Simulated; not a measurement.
## [CF3]− (SMILES F[C-](F)F): the vertical detachment energy, rung by rung

The species is [CF3]− (4 atoms), meant as a singlet with charge -1. As SMILES, `F[C-](F)F`. Geometry: relaxed at PBE0-D4/def2-TZVPD.

Each level gives the vertical detachment energy (to the doublet neutral) (eV). The values are calculated.

```tsv
level	kind	program	value (eV)	less FCI/STO-3G
HF/STO-3G	Hartree–Fock	unnamed code	-3.44	+1.08
BLYP/STO-3G	GGA	unnamed code	-4.44	+0.08
BHLYP/STO-3G	global hybrid	unnamed code	-3.17	+1.35
r2SCAN0/STO-3G	hybrid meta-GGA	unnamed code	-3.41	+1.11
B2PLYP/STO-3G	double hybrid	unnamed code	-3.81	+0.71
CCSD(T)/STO-3G	coupled cluster or CI	unnamed code	-4.48	+0.04
CCSDT/STO-3G	coupled cluster or CI	unnamed code	-4.52	0.00
FCI/STO-3G	exact in the basis	unnamed code	-4.52	0.00
```

FCI/STO-3G is exact within its basis and frozen core, so for wave-function methods in that basis the difference is their error; functionals converge differently with the basis, so for them it is only a difference. Sets without diffuse functions describe the anion poorly. The values span -4.52 to -3.17 eV. All rows use very small basis sets, so none should be taken for the real molecule's value.

Run times: 16 timed runs behind this (inputs of 4 atoms) took 0.08 to 6.6 s of wall time each (median 0.97 s), on one thread of Arm Neoverse V2. Launch command of the longest: `dft run input.yaml --threads 1 --pin off --max-ram 2610MiB --events-out events.jsonl --progress --plain --runs-dir runs`. The hosts were shared, so the times are rough. The program was a development build.
